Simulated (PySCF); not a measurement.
Molecule: SMILES N#CC1CC1, C4H5N.

Geometry:
| atom | x (Å) | y (Å) | z (Å) |
| --- | --- | --- | --- |
| N1 | 2.810 | -0.313 | -0.140 |
| C2 | 1.703 | -0.202 | 0.184 |
| C3 | 0.326 | -0.062 | 0.575 |
| C4 | -0.759 | -0.662 | -0.290 |
| C5 | -0.595 | 0.818 | -0.238 |
| H6 | 0.173 | -0.084 | 1.658 |
| H7 | -0.443 | -1.186 | -1.194 |
| H8 | -1.603 | -1.119 | 0.233 |
| H9 | -0.165 | 1.322 | -1.106 |
| H10 | -1.322 | 1.412 | 0.322 |

Spin–spin couplings on one PBE0-D3(BJ)/def2-SVP geometry, PySCF 2.14.0 with density-fitted response routines, gas phase, non-relativistic, equivalent pairs averaged (spin–dipole term only in couplings to heteroatoms); isotopes 1H; functional B3LYP.

Reference values (Hz): 3J(H6,H8) = 8.4 (measured; solution (compiled); Pretsch, Buehlmann, Badertscher, Structure Determination of Organic Compounds, 4th ed., Springer 2009); 3J(H6,H7) = 5.1 (measured; solution (compiled); Pretsch, Buehlmann, Badertscher, Structure Determination of Organic Compounds, 4th ed., Springer 2009); 2J(H7,H8) = -4.7 (measured; solution (compiled); Pretsch, Buehlmann, Badertscher, Structure Determination of Organic Compounds, 4th ed., Springer 2009).

**Question.** How do the couplings (Hz) change with the basis set? Times are CPU seconds on shared hosts with different chips, so compare them loosely. Far from the basis limit: 6-31G*, 6-31G-J, pcJ-0, def2-TZVP, cc-pVTZ.

**Answer.** 
| basis set | functions | 3J(H6,H8) | 3J(H6,H7) | 2J(H7,H8) | mean abs. error | core-s |
| --- | --- | --- | --- | --- | --- | --- |
| 6-31G* | 80 | 8.4 | 3.7 | -7.7 | 1.5 | 6.1 |
| 6-31G-J | 80 | 10.1 | 4.7 | -8.8 | 2.1 | 6.8 |
| pcJ-0 | 80 | 8.6 | 4.8 | -6.3 | 0.7 | 5.8 |
| pcJ-1 | 185 | 9.8 | 5.9 | -5.6 | 1.0 | 9.4 |
| def2-TZVP | 185 | 8.1 | 4.5 | -4.4 | 0.4 | 17 |
| cc-pVTZ | 220 | 8.2 | 4.7 | -4.4 | 0.3 | 20 |
| aug-cc-pVTZ-J | 330 | 10.2 | 5.9 | -5.7 | 1.2 | 44 |

Errors compare magnitudes, without vibrational corrections, and the largest couplings weigh most in the mean. Closest: cc-pVTZ and def2-TZVP, practically level; furthest: 6-31G-J.

The Fermi-contact term samples the wavefunction at the nucleus, which is why sets with added tight s functions (names with J) are made for couplings. Agreement of an ordinary basis with the reference is then largely a cancellation of errors.

Hardware for the timed runs behind this: one thread of AMD EPYC 9R45 (where recorded). Some machines were shared with other jobs.
